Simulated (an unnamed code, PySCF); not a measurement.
Dimer: H2O (SMILES O) (first 3 atoms) with C2H2 (SMILES C#C); geometry from B3LYP-D3(BJ)/def2-TZVP, rigid monomers moved along the line of their centres of mass till O1···H6 is 1.94 Å.
(charge 0, multiplicity 1):
| atom | x (Å) | y (Å) | z (Å) |
|---|---|---|---|
| O | 0.0845 | -0.3113 | -0.1099 |
| H | 0.9437 | -0.1383 | -0.5090 |
| H | -0.5401 | 0.2448 | -0.5874 |
| C | -0.0410 | -0.1350 | 2.8872 |
| C | -0.0742 | 0.0106 | 4.0762 |
| H | -0.0097 | -0.2582 | 1.8252 |
| H | -0.1048 | 0.1354 | 5.1308 |

Monomers are frozen at their geometry in the pair; levels with a basis set take the counterpoise correction.

Cores are frozen in the correlated methods. CBS: X⁻³ extrapolation of the correlation energy, Hartree–Fock from the larger set.

Programs: unnamed code; PySCF for the dispersion terms. Each number belongs to the level named beside it.

PBE/def2-TZVPPD gives -1.89 kcal/mol for the interaction energy.

Problem. Where do these levels fall relative to PBE: PBE-D3(BJ)/def2-TZVPPD, r2SCAN/def2-TZVPPD, PBE0/def2-TZVPPD, wB97M-V/def2-TZVPPD, MP2/CBS(aug-cc-pVDZ, aug-cc-pVTZ), CCSD(T)/CBS(aug-cc-pVDZ, aug-cc-pVTZ).

Solution. PBE-D3(BJ)/def2-TZVPPD -0.49; r2SCAN/def2-TZVPPD -0.06; PBE0/def2-TZVPPD -0.16; wB97M-V/def2-TZVPPD -0.15; MP2/CBS(aug-cc-pVDZ, aug-cc-pVTZ) -0.09; CCSD(T)/CBS(aug-cc-pVDZ, aug-cc-pVTZ) -0.16 kcal/mol. 0 of 6 lie above PBE; the widest gap is to PBE-D3(BJ)/def2-TZVPPD.
